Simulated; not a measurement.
Total energies of `CC1=C(F)CC1`.

```xyz
13

C     0.5984    1.7328   -0.5366
C     0.0640    0.4041   -0.1763
C    -0.9965   -0.3342   -0.4911
F    -2.0313   -0.1307   -1.2998
C    -0.6921   -1.5186    0.3572
C     0.5664   -0.6845    0.7536
H     0.6962    2.3710    0.3473
H    -0.0523    2.2385   -1.2518
H     1.5952    1.6491   -0.9812
H    -0.4795   -2.4499   -0.1733
H    -1.3891   -1.7178    1.1749
H     0.6057   -0.4143    1.8124
H     1.5149   -1.1457    0.4647
```

Charge 0, multiplicity 1. All single points use the PBE0-D4/def2-TZVP geometry. Basis def2-TZVPP.

RPA on PBE orbitals: Hartree–Fock energy of these orbitals -292.85324 Eh, correlation -1.71701 Eh (frozen core).

| functional | kind | energy without D4 (Eh) | D4 term (kJ/mol) |
| --- | --- | --- | --- |
| LDA (SPW92) | LDA | -292.20120 | – |
| PBE | GGA | -294.29663 | -24.3 |
| revPBE | GGA | -294.56453 | -83.5 |
| r2SCAN | meta-GGA | -294.49091 | -6.2 |
| PBE0 | global hybrid, 25 % exact exchange | -294.32231 | -20.3 |
| r2SCANh | meta-GGA hybrid, 10 % | -294.47791 | -6.5 |
| r2SCAN0 | meta-GGA hybrid, 25 % | -294.45976 | -7.1 |
| HSE06 (plane-wave form) | screened hybrid | -294.30669 | -18.7 |
| BHLYP | global hybrid, 50 % | -294.48974 | -26.6 |
| CAM-B3LYP | range-separated hybrid | -294.51669 | -20.2 |
| ωB97X-V | range-separated hybrid GGA with VV10 | -294.56555 | – |
| ωB97M-V | range-separated hybrid meta-GGA with VV10 | -294.53409 | – |
| B2PLYP | double hybrid | -294.41652 | – |
| PBE-QIDH | double hybrid | -294.27836 | – |

Q: Give the same for BLYP, B97M-V, B3LYP, LC-ωPBE. (An estimate is asked.)

A: The calculation gave: 
```json
{"functional": "BLYP", "kind": "GGA", "energy without D4 (Eh)": "-294.54473", "D4 term (kJ/mol)": "-54.4"}
{"functional": "B97M-V", "kind": "meta-GGA with VV10", "energy without D4 (Eh)": "-294.62642", "D4 term (kJ/mol)": "–"}
{"functional": "B3LYP", "kind": "global hybrid, 20 %", "energy without D4 (Eh)": "-294.65862", "D4 term (kJ/mol)": "-38.6"}
{"functional": "LC-ωPBE", "kind": "long-range corrected hybrid", "energy without D4 (Eh)": "-294.47165", "D4 term (kJ/mol)": "–"}
```

B3LYP takes the VWN-RPA correlation (the form of Gaussian; ORCA's B3LYP/G). HSE06 is the plane-wave form, built on full-range PBE exchange. The double hybrids freeze the cores in their second-order part.

LC-ωPBE has ω = 0.4 bohr⁻¹.

Wall-clock times of runs on this molecule (13 atoms): LC-wPBE/def2-TZVPP single point, 1.7 s; PBE0-D4/def2-TZVPP single point, 3.1 s; B97M-V/def2-TZVPP single point, 4.4 s; wB97M-V/def2-TZVPP single point, 13 s; PBE0-D4/def2-TZVP relaxation, 76 s; PBE0-D4/def2-TZVP vibrational analysis, 2 min. They ran on 4 threads of Arm Neoverse V1 (where recorded). Some hosts were shared, so the times are rough. The program was a development build.
